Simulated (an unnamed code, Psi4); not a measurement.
Species: C$_{2}$H$_{8}$ClSi$_{2}$, charge 0, multiplicity 2. SMILES: C[Si](C)[SiH2]Cl
Structure (B3LYP-D3(BJ)/def2-TZVP (unnamed code) minimum search):
```xyz
13

C     -1.8185     1.3462     0.3036
Si    -1.1693    -0.3164    -0.3013
C     -2.2426    -1.7424     0.3150
Si     1.0840    -0.5976     0.2466
Cl     2.1043     1.1004    -0.4025
H     -2.8190     1.5401    -0.0878
H     -1.1627     2.1576    -0.0134
H     -1.8761     1.3613     1.3963
H     -3.2664    -1.6390    -0.0502
H     -2.2776    -1.7541     1.4087
H     -1.8597    -2.7064    -0.0227
H      1.6801    -1.7703    -0.4340
H      1.3685    -0.7240     1.6997
```
Charge 0, spin multiplicity 2.

Wanted: enthalpy of formation at 298 K, in kcal/mol. Set-up: valence correlation only; non-relativistic; no spin-orbit coupling; no dispersion term unless named; UHF or UKS for open shells; 6-31G* and kin with 6d, 5d where marked. CBS(X,Y): correlation extrapolated as X^-3; Hartree-Fock from the larger set. First-principles rows: single points at B3LYP-D3(BJ) geometries (unnamed code), with unscaled harmonic terms from B3LYP/6-31G* (unnamed code) at its own minima, enthalpies of formation by atomisation with measured atoms.

| species | coefficient | E at wB97X-D/6-31G* (Psi4), Eh | E at B3LYP/def2-TZVPD (unnamed code), Eh | H(298 K) - E, kcal/mol |
|---|---|---|---|---|
| C[Si](C)[SiH2]Cl | +1 | -1120.14854 | -1120.36063 | 64.89 |
| C atom | -2 | -37.83024 | -37.85953 | - |
| Cl atom | -1 | -460.11663 | -460.16775 | - |
| H atom | -8 | -0.50061 | -0.50215 | - |
| Si atom | -2 | -289.34133 | -289.39218 | - |

The atoms take no thermal term, since their enthalpies of formation at 0 K are used: the result is the sum of coefficient times E, plus the molecule's thermal term, plus number times (enthalpy of formation minus H(298) - H(0)) over the atoms. Measured values of the atoms (G2/97 table in ASE), kcal/mol:

| atom | number | enthalpy of formation of the gas at 0 K | H(298) - H(0) of the element's standard state |
|---|---|---|---|
| C | 2 | 169.98 | 0.25 |
| Cl | 1 | 28.59 | 1.10 |
| H | 8 | 51.63 | 1.01 |
| Si | 2 | 106.60 | 0.76 |

Coupled cluster (unnamed code) is a level with limits of its own, used here on species with T1 under 0.025 (0.045 for open shells) and stable references: CCSD(T)/CBS(cc-pV(T+d)Z,cc-pV(Q+d)Z). Value to compare with, CCSD(T)/CBS(cc-pV(T+d)Z,cc-pV(Q+d)Z) (unnamed code): -16.3 kcal/mol. 1 Eh = 627.5095 kcal/mol.

**Question.** Compute it at each level from the table, and compare with CCSD(T)/CBS(cc-pV(T+d)Z,cc-pV(Q+d)Z) (unnamed code).

**Answer.** 
- wB97X-D/6-31G*: the sum of coefficient times E is -1.68389 Eh, or -1056.66 kcal/mol; the thermal terms add 64.89; the atoms' measured terms add 983.59. Result: -8.2 kcal/mol. Its difference against CCSD(T)/CBS(cc-pV(T+d)Z,cc-pV(Q+d)Z) (unnamed code) is 8.1 kcal/mol.
- B3LYP/def2-TZVPD: the sum of coefficient times E is -1.67226 Eh, or -1049.36 kcal/mol; the thermal terms add 64.89; the atoms' measured terms add 983.59. Result: -0.9 kcal/mol. Its difference against CCSD(T)/CBS(cc-pV(T+d)Z,cc-pV(Q+d)Z) (unnamed code) is 15.4 kcal/mol.
